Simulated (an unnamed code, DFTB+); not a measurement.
## Strength of the C–C bond: C3H6O3 → C2H5O + CHO2

Species: C3H6O3 (methoxyacetic acid) `COCC(=O)O`, singlet; C2H5O (methoxymethyl) `[CH2]OC`, doublet; CHO2 `O=[C]O`, doublet. 

Shapes, held fixed at every level: PBE0-D4/def2-TZVP. Flexible molecules stand in one conformer, not always the lowest. Programs: unnamed code, DFTB+ 25.1. Electronic energies: no zero-point or thermal term.

```
               level                    kind  ΔE (kJ/mol)  less CCSD(T)/CBS estimate core time (sum over the molecules)
               DFTB1          semi-empirical       +542.5                     +154.2                                  –
r2SCAN-D4/def2-TZVPP                meta-GGA       +357.6                      -30.7                               29 s
 B3LYP-D4/def2-TZVPP           global hybrid       +360.0                      -28.3                               24 s
  wB97M-V/def2-TZVPP  range-separated hybrid       +387.0                       -1.3                               63 s
   B2PLYP/def2-TZVPP           double hybrid       +362.7                      -25.6                               33 s
  CCSD(T)/def2-TZVPP   coupled cluster or CI       +379.9                       -8.4                             18 min
     CCSD/def2-TZVPP   coupled cluster or CI       +374.1                      -14.2                                  –
CCSD(T)/CBS estimate   coupled cluster or CI       +388.3                        0.0                             21 min
```

The highest level, CCSD(T)/CBS estimate, gives ΔE = +388.3 kJ/mol; the levels span +357.6 to +542.5. DFTB1 strays far from the other rows. The column of differences is taken from that level and isn't an error. No measured value is set beside it here. Open shells run unrestricted unless RO is named. The CBS estimate extrapolates MP2 from def2-TZVPP and def2-QZVPP and adds CCSD(T) − MP2 in the triple-zeta set, cores frozen. Core time is wall time times threads, on shared x86 and Arm servers, and rough.

Time and hardware: 20 of the runs behind this (inputs of 4 to 12 atoms), on 1 to 4 threads of various AMD EPYC and Intel Xeon processors (where recorded). For example: CCSD(T)/def2-TZVPP single point in the unnamed code (3 runs), 6.5 s to 1.7 min each on 2 to 4 threads. Each time covers all that its run computed. Some hosts were shared with other jobs. The unnamed code was a development build.
